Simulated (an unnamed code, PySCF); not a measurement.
This unnamed-code input computes a B3LYP/def2-TZVPD energy:

Unnamed-code input:
```yaml
crystal:
  periodic: [false, false, false]
  atoms:
    - {symbol: N, position_ang: [0.67821943, 0.21322225, 0.19325834]}
    - {symbol: C, position_ang: [-0.46105180, -0.14494793, -0.13137652]}
    - {symbol: H, position_ang: [-0.64365366, -1.11460559, -0.61374944]}
    - {symbol: H, position_ang: [-1.33757157, 0.49173741, 0.04920014]}
basis:
  gaussian:
    orbitals: def2-TZVPD
hamiltonian:
  xc: {name: B3LYP}
magnetization: {spin_polarized: true, initial_magnetization: 1}
output: {forces: true}
```

Question: Write an input for the same energy in PySCF and say what it gives.

Answer: 
```python
from pyscf import gto, scf, dft

mol = gto.M(
    atom='''
    N     0.67821943    0.21322225    0.19325834
    C    -0.46105180   -0.14494793   -0.13137652
    H    -0.64365366   -1.11460559   -0.61374944
    H    -1.33757157    0.49173741    0.04920014
    ''',
    basis='def2-tzvpd',
    charge=0,
    spin=1,
    verbose=4,
)

mf = dft.UKS(mol, xc='b3lyp').density_fit(auxbasis='def2-universal-jkfit')
mf.grids.level = 3
mf.conv_tol = 1e-9
mf.max_cycle = 100
mf.max_memory = 1500
mf.kernel()
if not mf.converged:
    mf = mf.newton()
    mf.kernel(mf.make_rdm1())
for _ in range(2):
    mo, _, stable, _ = mf.stability(return_status=True)
    if stable:
        break
    mf.kernel(mf.make_rdm1(mo, mf.mo_occ))
mf.analyze()
```
It gives -94.02305 Eh, and the unnamed code -94.02302 Eh, a difference of 0.03 mEh, from the treatment of integrals and grids.

It need not be the lowest isomer of its formula.
